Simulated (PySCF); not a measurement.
Gas-phase reaction: 2 CH3SiF3 + C4H8 (cis-2-butene) → 2 SiH4 + 6 CHF

Computed with PySCF and rigid-rotor harmonic-oscillator thermochemistry at 1 bar. S°(298 K) at PBE0/def2-TZVP differs from the NASA 1993 table for C4H8 (cis-2-butene) (-6 J/mol/K); whether the harmonic model or the table's entry is off was not settled. † marks an energy on the PBE0/def2-TZVP geometry and frequencies; other levels use their own. MP2 freezes the core. 6-31G* has spherical d functions here. All species are closed-shell singlets. B3LYP is the form with VWN-RPA correlation. CHF: computed as isolated molecules; such fragments, hydroxides, amides, oligomers or adducts are transient or little studied in the gas. MP2 isn't extrapolated to the basis-set limit; its ΔH°(298 K) is 3508.3 kJ in def2-SVP and 3652.8 kJ in def2-TZVPP. The harmonic model lacks anharmonicity and excited electronic states, which grow with temperature; levels with a mode under 35 cm⁻¹ are left out. Internal rotation in CH3SiF3, C4H8 (cis-2-butene) is treated as a harmonic vibration of one conformer, which makes the entropy rough.

```tsv
level	ΔE electronic, kJ	ΔH°(298 K), kJ	ΔS°(298 K), J/K	ΔG°(1000 K), kJ
B3LYP/6-31G*	3515	3371	824	2549
B3LYP/def2-TZVP†	3523	3382	822	2564
HF/def2-TZVP†	3359	3218	822	2399
MP2/def2-TZVPP†	3794	3653	822	2834
PBE/def2-SVP	3504	3367	815	2557
PBE0/def2-SVP†	3579	3438	822	2620
PBE0/def2-TZVP	3664	3523	822	2705
r2SCAN/def2-TZVP†	3715	3574	822	2755
LDA/def2-TZVP†	3899	3758	822	2940
ωB97M-V/def2-TZVP†	3575	3434	822	2615
ωB97X-V/def2-TZVP†	3578	3437	822	2619
```
ΔH° is lowest at HF/def2-TZVP† and highest at LDA/def2-TZVP†. No reference value is set beside these.
